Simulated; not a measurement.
A run for the program: R-BLYP/def2-TZVPP on CH6Si (SMILES C[SiH3]), a point of a torsion scan.

Input:
```yaml
crystal:
  periodic: [false, false, false]
  atoms:
    - {symbol: C, position_ang: [-0.98106459, -0.07808659, 0.01054931]}
    - {symbol: Si, position_ang: [0.90876256, 0.07499665, -0.01923814]}
    - {symbol: H, position_ang: [-1.41467211, 0.52175871, 0.80612515]}
    - {symbol: H, position_ang: [-1.29497979, -1.10696916, 0.16104333]}
    - {symbol: H, position_ang: [-1.41622729, 0.26382480, -0.92486281]}
    - {symbol: H, position_ang: [1.48272670, -0.69580114, 1.08628633]}
    - {symbol: H, position_ang: [1.29259756, 1.48276436, 0.10511259]}
    - {symbol: H, position_ang: [1.42169723, -0.45730304, -1.28424912]}
basis:
  gaussian:
    orbitals: def2-TZVPP
hamiltonian:
  xc: {name: BLYP}
scf: {lower_state_search: off}
```

The head of its log:

```
WARN dft: RAYON_NUM_THREADS=1 ignored (pool sized by the plan → 1); use --threads N
Functional definition: BLYP
these checks for a lower state are left out or cut short: stability, starts, cluster_reference, orbital_swaps, neighbouring_geometries, increment
integrals: 0.05 GiB planned
822 factors; their error is unknown
mean field: 0.47 GiB planned
mean field evaluation 1: about -9002.9091 eV, gradient 6.3e1 eV
mean field evaluation 2: about -8988.7054 eV, gradient 8.7e1 eV
```

Problem. What total energy does the run end on?

Solution. -331.1919 hartree.
